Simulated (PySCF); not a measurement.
Predicted microwave data (PySCF 2.14.0, PBE0-D3(BJ)/def2-SVP geometry optimisation, gas phase) for one isomer of C3H3NO:

```
Rotational constants : A = 18965, B = 3516, C = 3369 MHz
Dipole components    : |μa| = 2.94 D, |μb| = 1.61 D, |μc| = 1.51 D
Inertial defect      : -20.36 u·Å²
κ                    : -0.98
```

Question: Which structure is it? (One computed conformer of each.)
A. acetyl cyanide (`CC(=O)C#N`)
B. `C1=COC=N1`
C. `N#C[C@H]1CO1`
D. `[CH2:1]=[CH:2][N:3]=[C:4]=[O:5]` with C1–C2–N3–C4 0°
E. `[N:1]#[C:2][CH2:3][CH:4]=[O:5]` with C2–C3–C4–O5 -161°

Answer: C. It is N#C[C@H]1CO1, a near-prolate asymmetric top, point group C1. The candidates at the same level (rigid rotor, commonest isotopes):

| SMILES | A (MHz) | B (MHz) | C (MHz) | μa (D) | μb (D) | μc (D) | Δ (u·Å²) | point group | rotor |
| --- | --- | --- | --- | --- | --- | --- | --- | --- | --- |
| C=CN=C=O | 25240 | 2817 | 2534 | 2.15 | 0.09 | 0.00 | 0.00 | Cs | near-prolate asymmetric top |
| c1cocn1 | 10184 | 9763 | 4985 | 1.44 | 0.61 | 0.00 | 0.00 | Cs | asymmetric top |
| N#C[C@H]1CO1 | 18965 | 3516 | 3369 | 2.94 | 1.61 | 1.51 | -20.36 | C1 | near-prolate asymmetric top |
| N#CCC=O | 29047 | 2537 | 2388 | 1.13 | 1.26 | 0.73 | -4.92 | C1 | near-prolate asymmetric top |
| CC(=O)C#N | 10254 | 4154 | 3012 | 2.34 | 2.43 | 0.00 | -3.16 | Cs | asymmetric top |

`CC(=O)C#N` has A 46 % too low; `c1cocn1` has B 178 % too high; `N#CCC=O` has A 53 % too high; `C=CN=C=O` has A 33 % too high. No structure here is proved a minimum.

Timing: 5 timed runs behind this (PBE0-D3(BJ)/def2-SVP geometry optimisation; inputs of 8 atoms) took 8.1 to 29 s of wall time each (median 15 s), on one thread of various AMD EPYC and Arm Neoverse processors (where recorded). Some hosts were shared with other jobs.
